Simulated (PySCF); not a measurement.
PySCF input (TPSS/def2-TZVPD):

```python
from pyscf import gto, scf, dft

mol = gto.M(
    atom='''
    C     0.00050689   -0.00132078    0.55496514
    F    -0.01645668    1.26857246   -0.12029224
    F     1.10642385   -0.61968926   -0.12581178
    F    -1.09030510   -0.64800268   -0.12387274
    ''',
    basis='def2-tzvpd',
    charge=-1,
    spin=0,
    verbose=4,
)

mf = dft.RKS(mol, xc='tpss').density_fit(auxbasis='def2-universal-jkfit')
mf.grids.level = 3
mf.conv_tol = 1e-9
mf.max_cycle = 100
mf.max_memory = 1500
mf.kernel()
if not mf.converged:
    mf = mf.newton()
    mf.kernel(mf.make_rdm1())
mf.analyze()
```

Output from the end of the SCF, up to MO #107 of 157 (the remaining orbitals, populations and dipole follow it):

```
Extra cycle  E= -337.806738900332  delta_E= 1.82e-12  |g|= 5.32e-06  |ddm|= 6.14e-06
converged SCF energy = -337.806738900332
**** SCF Summaries ****
Total Energy =                        -337.806738900332334
Nuclear Repulsion Energy =             118.132354680279079
One-electron Energy =                 -713.083716154873287
Two-electron Energy =                  257.144622574261859
Two-electron Coulomb Energy =          294.132102408078254
DFT Exchange-Correlation Energy =      -36.987479833816387
HOMO-LUMO gap [eV] =                     3.685886163885645
**** MO energy ****
MO #1   energy= -24.1776327780546  occ= 2
MO #2   energy= -24.177622671591   occ= 2
MO #3   energy= -24.1776213650793  occ= 2
MO #4   energy= -9.91193666790567  occ= 2
MO #5   energy= -0.934113264882747 occ= 2
MO #6   energy= -0.86381436114691  occ= 2
MO #7   energy= -0.863805084724735 occ= 2
MO #8   energy= -0.368244358325146 occ= 2
MO #9   energy= -0.246112705927806 occ= 2
MO #10  energy= -0.246107397232779 occ= 2
MO #11  energy= -0.199328395123096 occ= 2
MO #12  energy= -0.151148192641179 occ= 2
MO #13  energy= -0.151144253863468 occ= 2
MO #14  energy= -0.110922218320441 occ= 2
MO #15  energy= -0.11091800766815  occ= 2
MO #16  energy= -0.097854523670909 occ= 2
MO #17  energy= 0.0306192119979549 occ= 2
MO #18  energy= 0.166073031262309  occ= 0
MO #19  energy= 0.190103600670158  occ= 0
MO #20  energy= 0.190104261970513  occ= 0
MO #21  energy= 0.212258217256845  occ= 0
MO #22  energy= 0.250527363480618  occ= 0
MO #23  energy= 0.250527977892491  occ= 0
MO #24  energy= 0.263637599921083  occ= 0
MO #25  energy= 0.263637975015106  occ= 0
MO #26  energy= 0.278694737587651  occ= 0
MO #27  energy= 0.312237625537967  occ= 0
MO #28  energy= 0.312238963136523  occ= 0
MO #29  energy= 0.321428716296284  occ= 0
MO #30  energy= 0.36213705305174   occ= 0
MO #31  energy= 0.411989185326092  occ= 0
MO #32  energy= 0.442488253670507  occ= 0
MO #33  energy= 0.442488722521347  occ= 0
MO #34  energy= 0.468146932871394  occ= 0
MO #35  energy= 0.476062449353546  occ= 0
MO #36  energy= 0.476064083605496  occ= 0
MO #37  energy= 0.503299457212314  occ= 0
MO #38  energy= 0.503302467503498  occ= 0
MO #39  energy= 0.544293768857568  occ= 0
MO #40  energy= 0.601366794961275  occ= 0
MO #41  energy= 0.601370326001952  occ= 0
MO #42  energy= 0.627649496695948  occ= 0
MO #43  energy= 0.658967190313433  occ= 0
MO #44  energy= 0.719635616344671  occ= 0
MO #45  energy= 0.719641516949119  occ= 0
MO #46  energy= 0.774666020606433  occ= 0
MO #47  energy= 0.774672405549127  occ= 0
MO #48  energy= 0.8003993477438    occ= 0
MO #49  energy= 0.809813477812395  occ= 0
MO #50  energy= 0.809820106051824  occ= 0
MO #51  energy= 0.810904544179616  occ= 0
MO #52  energy= 0.841445373659536  occ= 0
MO #53  energy= 0.87252531796975   occ= 0
MO #54  energy= 0.872540351336911  occ= 0
MO #55  energy= 0.949810120467116  occ= 0
MO #56  energy= 0.973709353411974  occ= 0
MO #57  energy= 0.973714737151236  occ= 0
MO #58  energy= 1.03912505356118   occ= 0
MO #59  energy= 1.04619449196702   occ= 0
MO #60  energy= 1.04620552714234   occ= 0
MO #61  energy= 1.19186585564383   occ= 0
MO #62  energy= 1.19186922245284   occ= 0
MO #63  energy= 1.22529320770474   occ= 0
MO #64  energy= 1.28414045674073   occ= 0
MO #65  energy= 1.28415014794971   occ= 0
MO #66  energy= 1.33035307091754   occ= 0
MO #67  energy= 1.36821613810761   occ= 0
MO #68  energy= 1.36822239914743   occ= 0
MO #69  energy= 1.37439622328389   occ= 0
MO #70  energy= 1.39258471122376   occ= 0
MO #71  energy= 1.40684253000377   occ= 0
MO #72  energy= 1.40684550023173   occ= 0
MO #73  energy= 1.55125715055366   occ= 0
MO #74  energy= 1.55128070863415   occ= 0
MO #75  energy= 1.82155826788946   occ= 0
MO #76  energy= 2.23328277935303   occ= 0
MO #77  energy= 2.23330198961262   occ= 0
MO #78  energy= 2.26074453264807   occ= 0
MO #79  energy= 2.28114510804122   occ= 0
MO #80  energy= 2.33659169946383   occ= 0
MO #81  energy= 2.33661626891552   occ= 0
MO #82  energy= 2.35040083546617   occ= 0
MO #83  energy= 2.44272478880454   occ= 0
MO #84  energy= 2.44272660943911   occ= 0
MO #85  energy= 2.44572444376395   occ= 0
MO #86  energy= 2.49518756787083   occ= 0
MO #87  energy= 2.49519346500272   occ= 0
MO #88  energy= 2.57815353292727   occ= 0
MO #89  energy= 2.57816175607941   occ= 0
MO #90  energy= 2.785604234577     occ= 0
MO #91  energy= 2.96693722526171   occ= 0
MO #92  energy= 3.05743420004913   occ= 0
MO #93  energy= 3.05744599762641   occ= 0
MO #94  energy= 3.14756817473441   occ= 0
MO #95  energy= 3.26233963065569   occ= 0
MO #96  energy= 3.26234662411096   occ= 0
MO #97  energy= 3.37314463241147   occ= 0
MO #98  energy= 3.38851090777405   occ= 0
MO #99  energy= 3.38851657779956   occ= 0
MO #100 energy= 3.44237804766968   occ= 0
MO #101 energy= 3.54349741036862   occ= 0
MO #102 energy= 3.54351870258299   occ= 0
MO #103 energy= 3.6777071531338    occ= 0
MO #104 energy= 3.67772165792703   occ= 0
MO #105 energy= 3.71456186156836   occ= 0
MO #106 energy= 3.83353357817341   occ= 0
MO #107 energy= 3.91502347325271   occ= 0
```
